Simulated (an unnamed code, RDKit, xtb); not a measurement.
# C3H5NOS: ranking a sample of isomers

Which of a sample of isomers of C3H5NOS is the most stable in the gas at 298.15 K, and what are its properties? The sample is small against all isomers, and the most stable one of this formula need not be in it.

The funnel: GFN2-xTB relaxations, single points with a density functional, relaxations at r2SCAN-D4/def2-SVP, harmonic vibrations (at GFN2-xTB), and a last energy at a higher level. All values are calculated.

## Step 1: Drawing up candidates

Isomers were taken from a list of plausible structures; this is a sample, not all of them. That gives 3 candidates.

| label | SMILES | spin |
| --- | --- | --- |
| c542 | C=N/C(O)=C\S | singlet |
| c847 | C=NC(=O)CS | singlet |
| c953 | C=N/C(O)=C/S | singlet |

Candidates are built by distance geometry, with a force field where one applies, in up to four conformers (letters a to d).

## Step 2: Search with GFN2-xTB

All 8 starts are relaxed the same way. One of them, c542b (taken from a list of tautomers, embedded by distance geometry and MMFF94), in full:

The input, start.xyz:

```xyz
11
c542b
C     -0.041848    -0.075938    -0.369392
C      1.187237    -0.283266     1.486958
C      1.293718    -0.761425     2.713138
N      0.315011    -0.818708     0.572729
O      2.106112     0.665616     1.030441
S      0.319895    -1.985823     3.386448
H      0.314714     0.938060    -0.549440
H     -0.790574    -0.484262    -1.147961
H      2.738363     0.888931     1.702039
H      2.054615    -0.313370     3.391114
H     -0.395170    -2.236051     2.281144
```

The run is started by

```sh
xtb start.xyz --gfn 2 --opt
```

The log of the run (excerpt; [...] marks lines left out):

```text
* xtb version 6.7.1
[...]
          :  # basis functions                  35          :
[...]
          :  # electrons                        34          :
[...]
          :  Hamiltonian                  GFN2-xTB          :
[...]
          :  net charge                          0          :
          :  unpaired electrons                  0          :
[...]
   *** convergence criteria satisfied after 12 iterations ***
[...]
   *** GEOMETRY OPTIMIZATION CONVERGED AFTER 12 ITERATIONS ***
[...]
   *** convergence criteria satisfied after 3 iterations ***
[...]
         ::                     SUMMARY                     ::
         :::::::::::::::::::::::::::::::::::::::::::::::::::::
         :: total energy             -19.154256232198 Eh    ::
         :: gradient norm              0.000559199918 Eh/a0 ::
         :: HOMO-LUMO gap              2.326744277691 eV    ::
         ::.................................................::
         :: SCC energy               -19.364269616163 Eh    ::
         :: -> isotropic ES            0.030144539312 Eh    ::
         :: -> anisotropic ES         -0.001417594571 Eh    ::
         :: -> anisotropic XC          0.011271808430 Eh    ::
         :: -> dispersion             -0.007262897453 Eh    ::
         :: repulsion energy           0.210013383965 Eh    ::
         :: add. restraining           0.000000000000 Eh    ::
         :: total charge              -0.000000000000 e     ::
         :::::::::::::::::::::::::::::::::::::::::::::::::::::
[...]
        17        2.0000           -0.3645709              -9.9205 (HOMO)
        18                         -0.2790646              -7.5937 (LUMO)
[...]
     #   Z          covCN         q      C6AA      α(0)
     1   6 C        2.809     0.037    27.170     8.540
     2   6 C        2.842     0.192    23.912     8.014
     3   6 C        2.896    -0.041    29.022     8.833
     4   7 N        1.836    -0.213    26.464     7.624
     5   8 O        1.659    -0.409    21.018     6.189
     6  16 S        1.949    -0.198   149.457    20.576
     7   1 H        0.925     0.039     2.459     2.452
     8   1 H        0.926     0.051     2.310     2.377
     9   1 H        0.805     0.298     0.727     1.339
    10   1 H        0.926     0.047     2.358     2.401
    11   1 H        0.923     0.197     1.115     1.651
[...]
     #   Z sym  total        # sym  WBO       # sym  WBO       # sym  WBO
 ---------------------------------------------------------------------------
     1   6 C    3.969 --     4 N    1.811     8 H    0.971     7 H    0.959
                             3 C    0.146
     2   6 C    3.937 --     3 C    1.621     4 N    1.156     5 O    1.030
     3   6 C    3.957 --     2 C    1.621     6 S    1.118    10 H    0.966
                             1 C    0.146
     4   7 N    3.121 --     1 C    1.811     2 C    1.156
     5   8 O    2.100 --     2 C    1.030     9 H    0.891
     6  16 S    2.283 --     3 C    1.118    11 H    0.931
     7   1 H    0.998 --     1 C    0.959
     8   1 H    0.997 --     1 C    0.971
     9   1 H    0.911 --     5 O    0.891
    10   1 H    0.997 --     3 C    0.966
    11   1 H    0.961 --     6 S    0.931
[...]
molecular dipole:
                 x           y           z       tot (Debye)
 q only:        0.075       0.131      -0.100
   full:        0.426       0.608      -0.354       2.092
molecular quadrupole (traceless):
[...]
          | TOTAL ENERGY              -19.154256232198 Eh   |
          | GRADIENT NORM               0.000559199918 Eh/α |
          | HOMO-LUMO GAP               2.326744277691 eV   |
           -------------------------------------------------
[...]
```

## Step 3: Distinct minima at GFN2-xTB

8 of the 8 relaxations converged. 8 distinct structures remain:

| label | start | SMILES after | spin | energy (kcal/mol) |
| --- | --- | --- | --- | --- |
| c847a | drawn | C=NC(=O)CS | singlet | 0.0 |
| c847b | drawn | C=NC(=O)CS | singlet | 1.0 |
| c847c | drawn | C=NC(=O)CS | singlet | 1.7 |
| c542b | drawn | C=N/C(O)=C\S | singlet | 5.1 |
| c953b | drawn | C=N/C(O)=C/S | singlet | 5.8 |
| c953a | drawn | C=N/C(O)=C/S | singlet | 7.6 |
| c542a | drawn | C=N/C(O)=C\S | singlet | 8.4 |
| c953c | drawn | C=N/C(O)=C/S | singlet | 9.5 |

## Step 4: Second filter: single points

A choice of the minima (the low ones first, few conformers of a pattern, up to a cap) and the lowest that fell apart get a single point at r2SCAN-D4/def2-SVP on the tight-binding geometry, and one at HF/STO-3G for comparison. Some singlets are also tried as triplets at the same geometry (label ending in t). Within 40 kcal/mol but not screened, among others: c847c, c953c. The first, c847a:

The input, input.yaml:

```yaml
crystal:
  periodic: [false, false, false]
  atoms:
    - {symbol: C, position_ang: [0.188615, -3.106071, 1.243678]}
    - {symbol: C, position_ang: [0.249297, -0.875191, 0.338727]}
    - {symbol: C, position_ang: [1.637771, -0.243984, 0.284472]}
    - {symbol: N, position_ang: [0.198945, -1.859513, 1.263284]}
    - {symbol: O, position_ang: [-0.710057, -0.430373, -0.243687]}
    - {symbol: S, position_ang: [1.762117, 0.923403, -1.103892]}
    - {symbol: H, position_ang: [0.265417, -3.703425, 0.335388]}
    - {symbol: H, position_ang: [0.109860, -3.634238, 2.185546]}
    - {symbol: H, position_ang: [1.812925, 0.293151, 1.219191]}
    - {symbol: H, position_ang: [2.406873, -1.007804, 0.167474]}
    - {symbol: H, position_ang: [0.439418, 1.015121, -1.252062]}
basis:
  gaussian:
    orbitals: def2-SVP
total_charge: 0
output: {orbitals: {seedname: orbitals}}
hamiltonian:
  xc: r2scan
  dispersion: d4
scf:
  lower_state_search: off
```

The run is started by

```sh
dft run input.yaml --threads 2 --pin off --max-ram 5220MiB --events-out events.jsonl --progress --plain --runs-dir runs
```

The log of the run (excerpt; [...] marks lines left out):

```text
Warning: RAYON_NUM_THREADS=2 ignored (pool sized by the plan → 2); use --threads N
Functional definition: r2SCAN
  name "r2SCAN"
[...]
1284 factors; their error is unknown
[...]
mean field -17550.97416227 eV, -644.9864039859 hartree, gradient 4.9e-6 eV, S^2 0.000000; 0 other end points of the search recorded, 0 dependent functions left out
reference -17550.97417102 eV, -644.9864043073 hartree; 27, 27 occupied and 86, 86 virtual orbitals, 1284 factors
Total energy: -17551.03840259 eV, -644.9887647742 hartree
Checks for a lower state left out: stability, starts, cluster_reference, orbital_swaps, neighbouring_geometries, increment
```

It took 4.2 s on 2 threads of Intel Xeon at 2.50GHz (Skylake/Cascade Lake), shared host; peak memory 0.15 GiB.

Relative energies in kcal/mol, each column from its lowest structure that stays in one piece:

| label | SMILES | spin | GFN2-xTB | HF/STO-3G | r2SCAN-D4/def2-SVP |
| --- | --- | --- | --- | --- | --- |
| c847a | C=NC(=O)CS | singlet | 0.0 | 0.0 | 0.0 |
| c847b | C=NC(=O)CS | singlet | 1.0 | 1.0 | 0.3 |
| c542b | C=N/C(O)=C\S | singlet | 5.1 | 7.1 | 8.4 |
| c953a | C=N/C(O)=C/S | singlet | 7.6 | 7.7 | 8.6 |
| c953b | C=N/C(O)=C/S | singlet | 5.8 | 6.0 | 9.3 |
| c542a | C=N/C(O)=C\S | singlet | 8.4 | 10.3 | 11.7 |
| c542bt | C=N/C(O)=C\S | triplet | – | – | 60.6 |
| c847at | C=NC(=O)CS | triplet | – | – | 83.8 |

## Step 5: Refinement at r2SCAN-D4/def2-SVP

3 candidates are relaxed at r2SCAN-D4/def2-SVP (chosen among the lowest in one piece, one conformer a pattern). The first, c847a:

input.yaml: that of step 4 with these lines changed.

```diff
@@ -17,8 +17,8 @@
     orbitals: def2-SVP
-total_charge: 0
-output: {orbitals: {seedname: orbitals}}
 hamiltonian:
-  xc: r2scan
+  xc: {name: r2SCAN}
   dispersion: d4
 scf:
-  lower_state_search: off
+  lower_state_search: "off"
+relax:
+  f_tol: 0.006
```

The run is started by

```sh
dft run input.yaml --threads 2 --pin off --max-ram 5220MiB --events-out events.jsonl --progress --plain --runs-dir runs
```

The log of the run (excerpt; [...] marks lines left out):

```text
Warning: RAYON_NUM_THREADS=2 ignored (pool sized by the plan → 2); use --threads N
[...]
[... 2 set-up lines as earlier in the session ...]
[...]
1284 factors; their error is unknown
[...]
mean field -17550.97416072 eV, -644.9864039290 hartree, gradient 8.2e-6 eV, S^2 0.000000; 0 other end points of the search recorded, 0 dependent functions left out
[...]
reference -17550.97416947 eV, -644.9864042504 hartree; 27, 27 occupied and 86, 86 virtual orbitals, 1284 factors
relax step   1: F+E_penalty+E_count = -17551.03839230 eV  Δ(F+E_penalty+E_count) = +0.000e0 eV  max|allowed force component| = 7.618e-1 eV/Å  Δτ_max = 0.0000 Å  (19 SCF iters, accepted)
[...]
relax step   5: F+E_penalty+E_count = -17551.14259299 eV  Δ(F+E_penalty+E_count) = -2.477e-2 eV  max|allowed force component| = 3.744e-1 eV/Å  Δτ_max = 0.0879 Å  (21 SCF iters, accepted)
[...]
Atom 2 at     1.656115    -0.150305     0.301394 Å, force    -0.000580     0.001284    -0.004924 eV/Å
Atom 3 at     0.422110    -1.894829     1.446252 Å, force     0.003711     0.001252     0.001302 eV/Å
Atom 4 at    -0.661925    -0.665115    -0.161719 Å, force     0.001848     0.001066     0.000435 eV/Å
Atom 5 at     1.782330     0.764674    -1.260008 Å, force    -0.001685    -0.004145     0.003706 eV/Å
Atom 6 at    -0.131560    -3.479326     0.203723 Å, force    -0.001427    -0.000102    -0.002974 eV/Å
Atom 7 at     0.128596    -3.831575     2.040620 Å, force    -0.000613    -0.001354     0.000470 eV/Å
Atom 8 at     1.717537     0.520263     1.178122 Å, force    -0.001072    -0.000140     0.000476 eV/Å
Atom 9 at     2.513521    -0.837304     0.380589 Å, force     0.000721     0.000852     0.000841 eV/Å
Atom 10 at     0.447937     0.980250    -1.341743 Å, force     0.002343     0.001550    -0.000099 eV/Å
Dipole moment:     0.133449    -0.501726     0.293874 e Å
Checks for a lower state left out: stability, starts, cluster_reference, orbital_swaps, neighbouring_geometries, increment
```

Run time: 95 s. Hardware: 2 threads of Intel Xeon at 2.50GHz (Skylake/Cascade Lake), shared host; peak memory 0.17 GiB.

Energy change by step (eV): 0.0000, -0.0605, -0.0719, -0.0794, -0.1042, -0.1107, -0.1164, -0.1199, -0.1218, -0.1246, -0.1249, -0.1264, -0.1270, -0.1251, -0.1284, -0.1284, -0.1284, -0.1284.

After the run. Bond lengths: C2–C3 1.520 Å, C1–N4 1.269 Å, C2–N4 1.398 Å, C2–O5 1.212 Å, C3–S6 1.814 Å, C1–H7 1.107 Å, C1–H8 1.100 Å, C3–H9 1.105 Å, C3–H10 1.102 Å, S6–H11 1.354 Å. Some angles: C2–C3–S6 113.3°, C3–C2–N4 112.3°, C3–C2–O5 124.3°, N4–C2–O5 123.1°, C1–N4–C2 121.1°, C2–C3–H9 106.7°, C2–C3–H10 109.8°, S6–C3–H9 111.9°, S6–C3–H10 108.8°, N4–C1–H7 122.9°.

## Step 6: After refinement

| label | spin | r2SCAN-D4/def2-SVP (kcal/mol) | r2SCAN-D4/def2-SVP, relaxed (kcal/mol) | time |
| --- | --- | --- | --- | --- |
| c847a | singlet | 0.0 | 0.0 | 95 s |
| c953a | singlet | 8.6 | 7.6 | 84 s |
| c542b | singlet | 8.4 | 9.6 | 32 s |

c847a: Bond lengths: C2–C3 1.520 Å, C1–N4 1.269 Å, C2–N4 1.398 Å, C2–O5 1.212 Å, C3–S6 1.814 Å, C1–H7 1.107 Å, C1–H8 1.100 Å, C3–H9 1.105 Å, C3–H10 1.102 Å, S6–H11 1.354 Å. Some angles: C2–C3–S6 113.3°, C3–C2–N4 112.3°, C3–C2–O5 124.3°, N4–C2–O5 123.1°, C1–N4–C2 121.1°, C2–C3–H9 106.7°, C2–C3–H10 109.8°, S6–C3–H9 111.9°, S6–C3–H10 108.8°, N4–C1–H7 122.9°.

c953a: Bond lengths: C2–C3 1.363 Å, C1–N4 1.279 Å, C2–N4 1.385 Å, C2–O5 1.345 Å, C3–S6 1.766 Å, C1–H7 1.104 Å, C1–H8 1.099 Å, O5–H9 0.979 Å, C3–H10 1.092 Å, S6–H11 1.358 Å. Some angles: C2–C3–S6 119.9°, C3–C2–N4 118.6°, C3–C2–O5 123.6°, N4–C2–O5 117.8°, C1–N4–C2 119.1°, C2–C3–H10 118.9°, S6–C3–H10 121.0°, N4–C1–H7 123.7°, N4–C1–H8 118.2°, C2–O5–H9 106.4°.

c542b: Bond lengths: C2–C3 1.365 Å, C1–N4 1.283 Å, C2–N4 1.372 Å, C2–O5 1.367 Å, C3–S6 1.745 Å, C1–H7 1.102 Å, C1–H8 1.098 Å, O5–H9 0.966 Å, C3–H10 1.095 Å, S6–H11 1.358 Å. Some angles: C2–C3–S6 125.8°, C3–C2–N4 120.3°, C3–C2–O5 123.0°, N4–C2–O5 116.7°, C1–N4–C2 120.9°, C2–C3–H10 120.1°, S6–C3–H10 114.1°, N4–C1–H7 123.3°, N4–C1–H8 118.4°, C2–O5–H9 109.2°.

(Part 1 of 2 ends here.)
